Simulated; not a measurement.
Input file:

```yaml
crystal:
  periodic: [false, false, false]
  atoms:
    - {symbol: B, position_ang: [0.000000, 0.000000, 0.000000]}
    - {symbol: H, position_ang: [0.000000, 0.000000, 1.205800]}
basis:
  gaussian: {orbitals: def2-mTZVP}
magnetization: {spin_polarized: false, initial_magnetization: 4}
correlation: {method: mp2, electrons: outside_noble_gas}
accuracy: high
output: {forces: true}
```

```sh
$ dft run in.yaml --threads 1 --pin off --events-out ev --progress --plain --max-ram 2393MiB
```

Output:

```
369 factors; integrals over basis functions are off by at most 8.3e-9 eV
mean field evaluation 1: about -675.9036 eV, gradient 1.1e1 eV
mean field evaluation 2: about -675.9080 eV, gradient 1.1e1 eV
mean field evaluation 4: about -677.7544 eV, gradient 7.3e-1 eV
mean field evaluation 8: about -677.7610 eV, gradient 6.5e-4 eV
mean field -677.76104610 eV, -24.9072590412 hartree, gradient 2.4e-8 eV, S^2 6.000000; 0 other end points of the search recorded, 0 dependent functions left out
mean field evaluation 16: about -677.7007 eV, gradient 2.3e0 eV
1 core orbitals not correlated: weight in the atoms' cores, before any rotation towards them, 1.000 or more for the frozen orbitals, at most 0.000 for the correlated occupied ones
reference -677.76104610 eV, -24.9072590412 hartree; 4, 0 occupied and 17, 21 virtual orbitals, 369 factors
second order -0.38122503 eV of doubles, -0.00000004 eV of singles
the calculation of the forces begins
Total energy: -678.14227117 eV, -24.9212688042 hartree
Atom 0 at     0.000000     0.000000     0.000000 Å, force     0.000000     0.000000    -4.514147 eV/Å
Atom 1 at     0.000000     0.000000     1.205800 Å, force    -0.000000    -0.000000     4.514147 eV/Å
Dipole moment:    -0.000000    -0.000000     0.565914 e Å
```

Forces (eV/Å):
```
B    0.000  0.000 -4.514
H    0.000  0.000  4.514
```

Ran on 1 thread of AMD EPYC, shared host: 1 s wall, 0.13 GiB peak host memory.
